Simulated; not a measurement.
in.yaml

```yaml
crystal:
  periodic: [false, false, false]
  atoms:
    - {symbol: O, position_ang: [-0.943555, -0.231644, 0.000000]}
    - {symbol: H, position_ang: [-1.192864, 0.694932, 0.000000]}
    - {symbol: H, position_ang: [0.015974, -0.231644, 0.000000]}
    - {symbol: Si, position_ang: [2.120445, -0.231644, 0.000000]}
basis:
  gaussian: {orbitals: cc-pVDZ}
magnetization: {spin_polarized: true, initial_magnetization: 2}
hamiltonian: {xc: {name: PBE}}
output: {orbitals: {seedname: orbitals}}
```

```sh
$ dft run in.yaml --threads 1 --pin off --events-out ev --progress --plain --max-ram 2393MiB
```

Output:

```
489 factors; their error is unknown
mean field evaluation 1: about -9942.1171 eV, gradient 3.8e1 eV
mean field evaluation 2: about -9827.3513 eV, gradient 1.2e2 eV
mean field evaluation 4: about -9947.0684 eV, gradient 4.8e0 eV
mean field evaluation 8: about -9947.1998 eV, gradient 7.5e-2 eV
mean field evaluation 16: about -9947.1998 eV, gradient 7.3e-6 eV
mean field evaluation 32: about -9947.1998 eV, gradient 1.3e-6 eV
mean field evaluation 64: about -9947.1465 eV, gradient 5.7e-2 eV
mean field evaluation 96: about -9947.1759 eV, gradient 7.8e-2 eV
mean field -9947.19981380 eV, -365.5528507031 hartree, gradient 7.2e-6 eV, S^2 2.004707; 8 other end points of the search recorded, 0 dependent functions left out
reference -9947.19984109 eV, -365.5528517058 hartree; 13, 11 occupied and 29, 31 virtual orbitals, 489 factors
Total energy: -9947.19984109 eV, -365.5528517058 hartree
```

Ran on 1 thread of Arm Neoverse V1, shared host: 7 s wall, 0.1 GiB peak host memory.
